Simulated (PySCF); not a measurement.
PySCF input (CCSD(T)/cc-pVDZ):

```python
from pyscf import gto, scf, mp, cc as ccmod

mol = gto.M(
    atom='''
    C    -0.00000000   -0.00000000   -1.08079300
    S     0.00000000    0.00000000    0.40529737
    ''',
    basis='cc-pvdz',
    charge=1,
    spin=1,
    symmetry='C2v',
    verbose=4,
)

mf = scf.UHF(mol)
mf.conv_tol = 1e-10
mf.max_cycle = 100
mf.kernel()
mp2 = mp.MP2(mf, frozen=6).run()
cc = ccmod.CCSD(mf, frozen=6)
cc.max_cycle = 100
cc.kernel()
et = cc.ccsd_t()
print(f'E(CCSD(T)) = {cc.e_tot + et:.9f}')
```

From its output:

```
  HOMO = -0.786971852294  LUMO = -0.332038530323  gap/eV = 12.37937
cycle= 97 E= -434.92993296976  delta_E= -0.00224  |g|= 0.0218  |ddm|= 0.0654
alpha HOMO (B2) = -0.80287725477969  LUMO (B2) = -0.227163797974697
beta  HOMO (B1) = -0.789822313827105  LUMO (A1) = -0.333237219800264
  HOMO = -0.789822313827  LUMO = -0.3332372198  gap/eV = 12.42431
cycle= 98 E= -434.928409071615  delta_E= 0.00152  |g|= 0.0228  |ddm|= 0.0452
alpha HOMO (B2) = -0.799013708209304  LUMO (B2) = -0.233733694935015
beta  HOMO (B1) = -0.78592850728411  LUMO (A1) = -0.331364903013579
  HOMO = -0.785928507284  LUMO = -0.331364903014  gap/eV = 12.36931
cycle= 99 E= -434.930861192901  delta_E= -0.00245  |g|= 0.0215  |ddm|= 0.0731
alpha HOMO (B1) = -0.800963295092415  LUMO (B1) = -0.229790241910484
beta  HOMO (B1) = -0.787922629731957  LUMO (A1) = -0.333434956555613
  HOMO = -0.787922629732  LUMO = -0.333434956556  gap/eV = 12.36724
cycle= 100 E= -434.928692682806  delta_E= 0.00217  |g|= 0.0222  |ddm|= 0.0682
SCF not converged.
SCF energy = -434.928692682806 after 100 cycles  <S^2> = 0.93447871  2S+1 = 2.1766752

******** <class 'pyscf.mp.ump2.UMP2'> ********
nocc = (np.int64(5), np.int64(4)), nmo = (26, 26)
frozen orbitals 6
Init E(MP2) = -0.215602051889156
cycle = 1  E_corr(MP2) = -0.215673536744146  dE = -7.1484855e-05  norm(t2) = 0.00181085
```

The run did not converge; its last values are not results.

The determinant is spin-contaminated: <S^2> is 0.93 against 0.75 for a pure state.
